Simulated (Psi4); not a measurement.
# H2SO4 (sulfuric acid): levels of theory compared

We compute a comparison of 5 runs (HF/STO-3G, HF/3-21G, B3LYP/6-31G*, HSE06/cc-pVDZ, TPSSh/cc-pVDZ) of H2SO4 (sulfuric acid). 

The results are computed with Psi4 1.11.

1 further run of the same task is left out (set aside as unsound or not needed). Runs told in other sessions of the task aren't counted.

## (1) Starting point

H2SO4 has 7 atoms, charge 0, and is taken as a singlet. As SMILES, `O=S(=O)(O)O`. The S2–O4 distance was set to 2.845 Å, away from the relaxed value. At this shape a bond of the SMILES string is far longer than usual.

Bond lengths: O1–S2 1.416 Å, S2–O3 1.416 Å, S2–O5 1.580 Å, O4–H6 0.967 Å, O5–H7 0.967 Å. Angles: O1–S2–O3 123.9°, O1–S2–O5 108.7°, O3–S2–O5 105.7°, S2–O5–H7 108.9°.

## (2) The energy at HF/STO-3G (run 1)

Contents of h2o4s.py:

```python
import psi4

psi4.set_memory('2200 MB')
psi4.set_num_threads(1)
psi4.set_output_file('output.dat', False)

m = psi4.geometry("""
0 1
O
S 1 1.41595
O 2 1.415959 1 123.94374
O 2 2.8445 1 105.66845 3 -126.11875
O 2 1.580273 1 108.66502 3 124.81822
H 4 0.967215 2 108.85249 1 162.33265
H 5 0.967214 2 108.85201 1 27.35242
symmetry c1
no_reorient
no_com
""")

psi4.set_options({
    'basis': 'STO-3G',
    'puream': True,
    'e_convergence': 1e-09,
    'd_convergence': 1e-08,
    'scf_type': 'pk',
})

result, w = psi4.energy('scf', return_wfn=True)
psi4.oeprop(w, 'WIBERG_LOWDIN_INDICES', 'MAYER_INDICES', 'DIPOLE', title='SCF')
print(f'total energy {result:.8f} hartree = {result * 27.211386:.5f} eV')
```

Run with:

```
$ python h2o4s.py
```

output.dat:

```text
[...]
  Running in c1 symmetry.
[...]
  Nuclear repulsion =  255.643021765439187
[...]
  Multiplicity = 1
[...]
  Nalpha       = 25
  Nbeta        = 25
[...]
    Number of basis functions: 31
[...]
   @RHF iter   1:  -688.49435966289946   -1.02801e+00   2.29878e-02 DIIS/ADIIS
[...]
   @RHF iter  19:  -689.05939145780496   -1.47793e-12   7.82304e-09 DIIS
[...]
    Orbital Energies [Eh]
    ---------------------
    Doubly Occupied:
       1A    -91.228704     2A    -20.330296     3A    -20.193899
       4A    -20.192208     5A    -20.191417     6A     -9.084719
       7A     -6.721436     8A     -6.717823     9A     -6.714085
      10A     -1.489666    11A     -1.349757    12A     -1.317676
      13A     -1.170684    14A     -0.825880    15A     -0.683800
      16A     -0.634581    17A     -0.603211    18A     -0.501619
      19A     -0.488284    20A     -0.465509    21A     -0.383726
      22A     -0.375910    23A     -0.358475    24A     -0.352347
      25A     -0.178335
[...]
  @RHF Final Energy:  -689.05939145780496
   => Energetics <=
    Nuclear Repulsion Energy =            255.6430217654391868
    One-Electron Energy =               -1464.2967303299635660
    Two-Electron Energy =                 519.5943171067193589
    Total Energy =                       -689.0593914578049635
[...]
 Multipole Moments:
 ------------------------------------------------------------------------------------
     Multipole            Electronic (a.u.)      Nuclear  (a.u.)        Total (a.u.)
 ------------------------------------------------------------------------------------
 L = 1.  Multiply by 2.5417464519 to convert [e a0] to [Debye]
 Dipole X            :          1.1652156           -0.5987727            0.5664429
 Dipole Y            :         -1.7822805            2.3041216            0.5218411
 Dipole Z            :         -1.0639332            1.2018948            0.1379616
 Magnitude           :                                                    0.7824379
[...]
```

The script printed:

```text
total energy -689.05939146 hartree = -18750.26108 eV
```

Wall time 3.3 s (1 thread of Intel Xeon Platinum 8259CL at 2.50GHz (Skylake/Cascade Lake), shared host); peak memory 0.18 GiB.

## (3) Energy and gradient at HF/3-21G (run 2)

Contents of h2o4s.py:

```python
import psi4

psi4.set_memory('2200 MB')
psi4.set_num_threads(1)
psi4.core.set_output_file('h2o4s.out', False)

m = psi4.geometry("""
0 1
O     -1.468517    -1.535019    -1.260421
S     -0.926397    -1.290959     0.024669
O     -1.659117    -1.419949     1.229419
O      0.179190     1.327270    -0.092530
O      0.360533    -2.189219     0.209609
H      0.309320     1.652230     0.809120
H      0.748113    -2.362679    -0.659411
units angstrom
symmetry c1
""")

psi4.set_options(dict(basis='3-21G', puream=True, e_convergence=1e-09, d_convergence=1e-08, scf_type='pk'))

energy_value = psi4.gradient("scf")
print('gradient / Eh bohr^-1')
print(energy_value.np.round(6))
```

Run with:

```
$ python h2o4s.py
```

h2o4s.out:

```text
[...]
  Running in c1 symmetry.
[...]
  Nuclear repulsion =  255.643004243285276
[...]
  Multiplicity = 1
[...]
  Nalpha       = 25
  Nbeta        = 25
[...]
    Number of basis functions: 53
[...]
   @RHF iter   1:  -693.57188657862719    9.48547e-02   1.63434e-02 ADIIS/DIIS
[...]
   @RHF iter  19:  -694.02286267828242   -1.02318e-12   2.80985e-09 DIIS
[...]
    Orbital Energies [Eh]
    ---------------------
    Doubly Occupied:
       1A    -91.670097     2A    -20.586720     3A    -20.526640
       4A    -20.521185     5A    -20.495218     6A     -9.255986
       7A     -6.933827     8A     -6.929351     9A     -6.926131
      10A     -1.616052    11A     -1.466484    12A     -1.450929
      13A     -1.277925    14A     -0.935981    15A     -0.792278
      16A     -0.750504    17A     -0.726619    18A     -0.647127
      19A     -0.614380    20A     -0.600608    21A     -0.555741
      22A     -0.536818    23A     -0.529888    24A     -0.500853
      25A     -0.357737
[...]
  @RHF Final Energy:  -694.02286267828242
   => Energetics <=
    Nuclear Repulsion Energy =            255.6430042432852758
    One-Electron Energy =               -1464.9215746141899217
    Two-Electron Energy =                 515.2557076926221953
    Total Energy =                       -694.0228626782824222
[...]
 Multipole Moments:
 ------------------------------------------------------------------------------------
     Multipole            Electronic (a.u.)      Nuclear  (a.u.)        Total (a.u.)
 ------------------------------------------------------------------------------------
 L = 1.  Multiply by 2.5417464519 to convert [e a0] to [Debye]
 Dipole X            :         -1.2905726            2.3256583            1.0350856
 Dipole Y            :         -1.5876075            1.3015970           -0.2860105
 Dipole Z            :         -0.0913432            0.0960017            0.0046585
 Magnitude           :                                                    1.0738836
[...]
  -Total Gradient:
     Atom            X                  Y                   Z
    ------   -----------------  -----------------  -----------------
       1        0.067023069300     0.027472945723     0.166964745733
       2       -0.122435954466    -0.138845934957    -0.023448439910
       3        0.094625384331     0.007850332517    -0.150912367852
       4        0.024352221658     0.063332429571     0.016239489119
       5       -0.050189769875     0.026216317643     0.004016268255
       6        0.002464865987     0.004561626128    -0.015614744112
       7       -0.015839816937     0.009412283376     0.002755048767
[...]
```

The script printed:

```text
gradient / Eh bohr^-1
[[ 0.067023  0.027473  0.166965]
 [-0.122436 -0.138846 -0.023448]
 [ 0.094625  0.00785  -0.150912]
 [ 0.024352  0.063332  0.016239]
 [-0.05019   0.026216  0.004016]
 [ 0.002465  0.004562 -0.015615]
 [-0.01584   0.009412  0.002755]]
```

Run time: 3 s. Hardware: 1 thread of Intel Xeon Platinum 8259CL at 2.50GHz (Skylake/Cascade Lake), shared host; peak memory 0.19 GiB.

Runs 3 to 4 aren't shown in full; the table further down has their settings and results.

## (4) Energy and forces at TPSSh/cc-pVDZ (run 5)

Contents of job.json:

```json
{
 "schema_name": "qcschema_input",
 "schema_version": 1,
 "molecule": {
  "schema_name": "qcschema_molecule",
  "schema_version": 2,
  "symbols": ["O", "S", "O", "O", "O", "H", "H"],
  "geometry": [-2.77509494, -2.90076551, -2.38185049, -1.75063661, -2.43955895, 0.04661765, -3.13527674, -2.68331472, 2.3232652, 0.33862002, 2.50817679, -0.17485636, 0.68130863, -4.13702434, 0.3961036, 0.58453008, 3.12226219, 1.5290152, 1.41372868, -4.46481623, -1.24610619],
  "molecular_charge": 0,
  "molecular_multiplicity": 1,
  "fix_symmetry": "c1"
 },
 "driver": "gradient",
 "model": {
  "method": "tpssh",
  "basis": "cc-pVDZ"
 },
 "keywords": {
  "reference": "rks",
  "puream": true,
  "e_convergence": 1e-09,
  "d_convergence": 1e-08,
  "scf_type": "pk",
  "dft_radial_points": 99,
  "dft_spherical_points": 590,
  "scf_properties": ["DIPOLE", "MULLIKEN_CHARGES", "LOWDIN_CHARGES"]
 }
}
```

Run with:

```
$ psi4 --qcschema job.json -n 1 --memory 2200MB
```

stdout:

```text
[...]
  Running in c1 symmetry.
[...]
  Nuclear repulsion =  255.643004436094060
[...]
  Multiplicity = 1
[...]
  Nalpha       = 25
  Nbeta        = 25
[...]
    Number of basis functions: 84
[...]
   @RKS iter   1:  -699.43743190076498    5.91571e-01   1.42509e-02 ADIIS/DIIS
[...]
   @RKS iter  16:  -700.09912229340694    3.41061e-13   5.69413e-09 DIIS
[...]
  @RKS Final Energy:  -700.09912229340694
   => Energetics <=
    Nuclear Repulsion Energy =            255.6430044360940599
    One-Electron Energy =               -1471.6625340664693340
    Two-Electron Energy =                 570.9191475629861543
    DFT Exchange-Correlation Energy =     -54.9987402260178015
    Empirical Dispersion Energy =           0.0000000000000000
    VV10 Nonlocal Energy =                  0.0000000000000000
    Total Energy =                       -700.0991222934069356
[...]
 Multipole Moments:
 ------------------------------------------------------------------------------------
     Multipole            Electronic (a.u.)      Nuclear  (a.u.)        Total (a.u.)
 ------------------------------------------------------------------------------------
 L = 1.  Multiply by 2.5417464519 to convert [e a0] to [Debye]
 Dipole X            :         -1.6492360            2.3256583            0.6764223
 Dipole Y            :         -2.1331830            1.3015970           -0.8315860
 Dipole Z            :         -0.0553131            0.0960017            0.0406886
 Magnitude           :                                                    1.0727245
[...]
  -Total Gradient:
     Atom            X                  Y                   Z
    ------   -----------------  -----------------  -----------------
       1        0.031855254983     0.007250877222     0.079625885109
       2       -0.046639501673    -0.068031252659    -0.007886872528
       3        0.039578351481     0.000676996135    -0.067992344489
       4        0.014441037838     0.038394044276     0.018695362130
       5       -0.034368540038     0.019486350630    -0.017151622413
       6        0.001193026597     0.002079405433    -0.016740803535
       7       -0.006113458574     0.000124894417     0.011473999791
[...]
```

The result, in JSON:

```text
{
 "driver": "gradient",
 "model": {
  "method": "tpssh",
  "basis": "cc-pVDZ"
 },
 "success": true,
 "return_result": [0.03185525498299527, 0.007250877221707877, 0.07962588510931201, -0.04663950167303285, -0.06803125265864635, -0.007886872527853655, 0.03957835148063904, 0.0006769961350095652, -0.06799234448900199, 0.014441037837873382, 0.03839404427569142, 0.018695362129555693, -0.03436854003831137, 0.019486350629786917, -0.017151622412508616, 0.001193026596625811, 0.002079405432968695, -0.016740803535257198, -0.006113458573798997, 0.00012489441739686746, 0.011473999791348555],
 "properties": {
  "calcinfo_nbasis": 84,
  "calcinfo_nmo": 84,
  "calcinfo_nalpha": 25,
  "calcinfo_nbeta": 25,
  "calcinfo_natom": 7,
  "nuclear_repulsion_energy": 255.64300443609406,
  "return_energy": -700.0991222934069,
  "return_gradient": [0.03185525498299527, 0.007250877221707877, 0.07962588510931201, -0.04663950167303285, -0.06803125265864635, -0.007886872527853655, 0.03957835148063904, 0.0006769961350095652, -0.06799234448900199, 0.014441037837873382, 0.03839404427569142, 0.018695362129555693, -0.03436854003831137, 0.019486350629786917, -0.017151622412508616, 0.001193026596625811, 0.002079405432968695, -0.016740803535257198, -0.006113458573798997, 0.00012489441739686746, 0.011473999791348555],
  "scf_one_electron_energy": -1471.6625340664693,
  "scf_two_electron_energy": 570.9191475629862,
  "scf_xc_energy": -54.9987402260178,
  "scf_dipole_moment": [0.6764222506736732, -0.8315859901884126, 0.04068859116541923],
  "scf_total_energy": -700.0991222934069,
  "scf_total_gradient": [0.03185525498299527, 0.007250877221707877, 0.07962588510931201, -0.04663950167303285, -0.06803125265864635, -0.007886872527853655, 0.03957835148063904, 0.0006769961350095652, -0.06799234448900199, 0.014441037837873382, 0.03839404427569142, 0.018695362129555693, -0.03436854003831137, 0.019486350629786917, -0.017151622412508616, 0.001193026596625811, 0.002079405432968695, -0.016740803535257198, -0.006113458573798997, 0.00012489441739686746, 0.011473999791348555],
  "scf_iterations": 16
 }
}
```

Wall time 1.7 min (1 thread of Intel Xeon Platinum 8259CL at 2.50GHz (Skylake/Cascade Lake), shared host); peak memory 1.3 GiB.

## (5) The series

```csv
run,level,task,integration grid,energy (Eh),dipole moment (D),HOMO energy (eV),LUMO energy (eV),wall time
1,HF/STO-3G,energy,–,-689.059391,1.99,-4.85,1.25,3.3 s
2,HF/3-21G,gradient,–,-694.022863,2.73,-9.73,-2.33,3 s
3,B3LYP/6-31G* (spherical functions),energy,99 radial × 590 angular,-700.050824,2.76,-7.50,-5.17,27 s
4,HSE06/cc-pVDZ,energy,99 radial × 590 angular,-699.667016,2.76,-7.27,-5.23,75 s
5,TPSSh/cc-pVDZ,gradient,99 radial × 590 angular,-700.099122,2.73,-6.60,-5.14,1.7 min
```

## (6) Results

| quantity | value |
| --- | --- |
| run 5: total energy | -700.09912 Eh |
| run 5: dipole moment | 2.73 D |
| run 5: HOMO energy | -6.60 eV |
| run 5: LUMO energy | -5.14 eV |
| run 5: HOMO–LUMO gap | 1.46 eV |
| run 5: largest force on an atom | 4.426 eV/Å |

The dipole moment (its size) runs from 1.99 D (HF/STO-3G) to 2.76 D (HSE06/cc-pVDZ). The two ends differ in method and basis. The HOMO–LUMO gap runs from 1.46 eV (TPSSh/cc-pVDZ) to 7.40 eV (HF/3-21G). Totals of different functionals can't be ranked against each other. In run 1 the basis is minimal, so the values are rough. In all runs a closed-shell determinant meets a far-stretched bond; if it breaks into open shells, such a determinant describes it badly, and no broken-symmetry solution was shown. All runs together took 3.5 min, the longest 1.7 min.
